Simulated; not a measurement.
# Lattice constants (Å)

A. Mg (hcp, P6₃/mmc)
B. Ru (hcp, P6₃/mmc)

Plane-wave PAW calculations with the program, its PAW set soft_1. Each column's cells are at rest at that level. No structure search was made; lower ones may exist. Distinct lengths of the conventional cell; for sheets those of the run's cell.

| system | PBE | r2SCAN (own geometry) |
|---|---|---|
| A | 3.194, 5.198 | 3.180, 5.168 |
| B | 2.722, 4.294 | … |

Q: What belongs in the gaps?

A: 
- B, r2SCAN (own geometry): 2.706, 4.265
